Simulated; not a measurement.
Input (PBE0/def2-SVP) for singlet methylene, run as a restricted closed shell (the ground state of CH2 is the triplet):

Input:
```yaml
crystal:
  periodic: [false, false, false]
  atoms:
    - {symbol: C, position_ang: [0.00728032, 0.00031015, 0.17491065]}
    - {symbol: H, position_ang: [-0.01040746, 0.86106198, -0.52673636]}
    - {symbol: H, position_ang: [-0.03327446, -0.86292291, -0.52272756]}
basis:
  gaussian:
    orbitals: def2-SVP
hamiltonian:
  xc: {name: PBE0}
```

Output:

```
Functional definition: PBE0
integrals: 0.00 GiB planned
274 factors; their error is unknown
mean field: 0.05 GiB planned
mean field evaluation 1: about -1061.6889 eV, gradient 1.4e1 eV
mean field evaluation 2: about -1061.9006 eV, gradient 1.2e1 eV
mean field evaluation 4: about -1062.3191 eV, gradient 1.6e-1 eV
mean field evaluation 8: about -1062.3130 eV, gradient 8.2e-3 eV
mean field -1062.31301103 eV, -39.0392830938 hartree, gradient 8.3e-6 eV, S^2 0.000000; 0 other end points of the search recorded, 0 dependent functions left out
reference -1062.31302353 eV, -39.0392835532 hartree; 4, 4 occupied and 20, 20 virtual orbitals, 274 factors
Total energy: -1062.31302353 eV, -39.0392835532 hartree
```
